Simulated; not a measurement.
Born–Oppenheimer molecular dynamics of FH5SSi (8 atoms, charge 0, multiplicity 1). It starts at the highest image of a converged band. Of that band: Neighbouring images differ by up to 1.8 eV, so the band resolves the path poorly. A vibrational analysis at the climbing image gives one clearly imaginary mode, 1161i cm⁻¹: a first-order saddle point.

Method: RKS B3LYP-D4/def2-SVP.

```yaml
ensemble: NVE (velocity Verlet)
time_step: 0.5 fs
steps_asked: 200
starting_velocities_drawn_for: 100 K
seed: 5488
```

First frame:

```xyz
8
Properties=species:S:1:pos:R:3
Si -0.190 0.031 -0.105
H -0.205 0.436 1.524
H 0.921 -0.906 0.222
H 0.015 1.457 -0.452
F -0.659 -0.646 -1.525
S -2.583 -0.159 0.707
H -2.412 -1.454 1.067
H -1.323 0.261 1.511
```

Question: What does the run give?

Answer: The run went to its last step.

```
steps done                                               : 200
time covered                                             : 100 fs
mean temperature over the second half                    : 2405 K
spread of the potential energy over the second half      : 28.7 meV per atom
mean potential energy of the second half above the start : -223.5 meV per atom
```

The conserved energy stayed within 0.17 meV per atom of its start (net change 0.067 meV per atom), so the integration is sound. The kinetic energy rose, since the run started high on the potential surface and went downhill. It ends in pieces (FH3SSi + H2), so much of that is their flight and rotation, not heat. A run of 0.1 ps of so small a system gives no equilibrium averages. The orbitals stay closed-shell, which can raise the energy where a bond breaks towards radicals; this wasn't checked here.

Question: What happens to the structure?

Answer: Between its relaxed ends the band would form Si1–S6, H2–H8 and break Si1–H2, S6–H8. These pairs go: Si1–S6 2.53 → 2.47 Å, H2–H8 1.13 → 0.72 Å, Si1–H2 1.68 → 9.26 Å, S6–H8 1.55 → 10.09 Å. In the last frame they stand as after the step (other bonds may differ from the relaxed reactants and products). It ends as FH3SSi + H2. Pairs count as bonded within 1.25 times the sum of covalent radii (0.12 Å more for H–H). The details hang on the random start.

Question: How do temperature and energy run in time?

Answer: 
```json
{"time (fs)": "0", "T (K)": "100", "potential energy less start (eV)": "0.000", "conserved less start (meV/atom)": "0.00"}
{"time (fs)": "8", "T (K)": "28", "potential energy less start (eV)": "0.056", "conserved less start (meV/atom)": "0.02"}
{"time (fs)": "16", "T (K)": "59", "potential energy less start (eV)": "0.032", "conserved less start (meV/atom)": "0.01"}
{"time (fs)": "24", "T (K)": "130", "potential energy less start (eV)": "-0.023", "conserved less start (meV/atom)": "0.03"}
{"time (fs)": "32", "T (K)": "1013", "potential energy less start (eV)": "-0.708", "conserved less start (meV/atom)": "-0.08"}
{"time (fs)": "40", "T (K)": "2252", "potential energy less start (eV)": "-1.670", "conserved less start (meV/atom)": "-0.13"}
{"time (fs)": "48", "T (K)": "2859", "potential energy less start (eV)": "-2.141", "conserved less start (meV/atom)": "-0.14"}
{"time (fs)": "56", "T (K)": "2592", "potential energy less start (eV)": "-1.933", "conserved less start (meV/atom)": "-0.11"}
{"time (fs)": "64", "T (K)": "2162", "potential energy less start (eV)": "-1.599", "conserved less start (meV/atom)": "-0.02"}
{"time (fs)": "72", "T (K)": "2737", "potential energy less start (eV)": "-2.046", "conserved less start (meV/atom)": "-0.04"}
{"time (fs)": "80", "T (K)": "2591", "potential energy less start (eV)": "-1.931", "conserved less start (meV/atom)": "0.03"}
{"time (fs)": "88", "T (K)": "2246", "potential energy less start (eV)": "-1.664", "conserved less start (meV/atom)": "0.06"}
{"time (fs)": "96", "T (K)": "1924", "potential energy less start (eV)": "-1.414", "conserved less start (meV/atom)": "0.07"}
```

Run time: 7.1 min on 1 thread of Arm Neoverse V1, on a shared host, peak memory 0.16 GiB.
